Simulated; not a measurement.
Worked example: the barrier

An elementary step of C6H13, doublet (C₂H₅ ([CH2][CH3]) + C₄H₈ (C=C(C)C) → C₆H₁₃ ([CH3][CH2][CH2][C]([CH3])[CH3]); bonds formed: C1–C5). “Start” is the structure reached by relaxing down from the saddle towards the reactants; PBE0-D4/def2-TZVP structures. The saddle:

```csv
atom,x (Å),y (Å),z (Å)
C1,-0.6368,1.1528,-0.1397
C2,-0.8770,-0.0442,-0.7234
C3,-1.9267,-0.9708,-0.2063
C4,-0.0453,-0.5534,-1.8535
C5,0.8535,0.8698,1.6258
C6,1.9764,0.0657,1.0801
H7,-1.3333,1.5625,0.5823
H8,0.0583,1.8520,-0.5907
H9,-1.4799,-1.8933,0.1860
H10,-2.6124,-1.2777,-1.0042
H11,-2.5136,-0.5139,0.5920
H12,0.7059,0.1738,-2.1649
H13,-0.6698,-0.7935,-2.7221
H14,0.4717,-1.4823,-1.5827
H15,1.0125,1.9284,1.8046
H16,0.1635,0.3879,2.3101
H17,1.6338,-0.9102,0.7261
H18,2.4682,0.5708,0.2439
H19,2.7512,-0.1245,1.8366
```

Computed with an electronic-structure code (basis: def2-TZVPP and def2-QZVPP); correlated methods freeze the cores; orbitals are unrestricted.

Energies in eV:

| quantity | saddle | start |
| --- | --- | --- |
| Hartree–Fock, triple zeta (X = 3) | -6388.71895 | -6389.26051 |
| Hartree–Fock, quadruple zeta (X = 4) | -6389.02185 | -6389.56589 |
| MP2 correlation, X = 3 | -27.66552 | -27.72379 |
| MP2 correlation, X = 4 | -29.40103 | -29.46340 |
| CCSD(T) correlation, X = 3 | -31.11648 | -30.91229 |

Work out the barrier at the basis limit: extrapolate Hartree–Fock as E(X) = E∞ + A exp(−7.88 √X) and the MP2 correlation as E(X) = E∞ + B X^−2.97 (the exponents that Neese and Valeev fitted for def2-TZVPP and QZVPP), then add CCSD(T) − MP2 in triple zeta.

Each step is linear, so take the differences first (saddle − start): Hartree–Fock 0.54156 (X = 3) and 0.54404 (X = 4); MP2 correlation 0.05827 and 0.06237; CCSD(T) correlation -0.20419.
Two points give E∞ = E(4) + w [E(4) − E(3)], with w = 1/(exp(7.88 (2 − √3)) − 1) = 0.1377 for Hartree–Fock and w = 1/((4/3)^2.97 − 1) = 0.7407 for the correlation.
Hartree–Fock: 0.54404 + 0.1377 × 0.00248 = 0.5444 eV.
MP2 correlation: 0.06237 + 0.7407 × 0.00410 = 0.0654 eV.
CCSD(T) − MP2: -0.20419 − 0.05827 = -0.2625 eV.
Sum: 0.5444 + 0.0654 + (-0.2625) = 0.3473 eV, or 8.01 kcal/mol. Plain CCSD(T) in triple zeta gives 0.3374 eV, so the larger basis shifts the result by 0.0099 eV.

T1 diagnostic: at most 0.024. ⟨S²⟩ of the unrestricted Hartree–Fock references: 0.76 to 0.97 (a pure state has 0.75). The unrestricted reference is spin-contaminated, which hurts MP2 most.

Labels in which every atom is bracketed show which atoms are joined, not bond orders.

For scale, one of the runs: CCSD(T)/def2-TZVPP, 368 basis functions (an equivalent command: `dft run in.yaml --threads 2 --backend cuda`). The run took 3.7 min on 2 CPU threads and a share of one NVIDIA H100 (shared host), with 2.3 GiB of host memory at its peak.
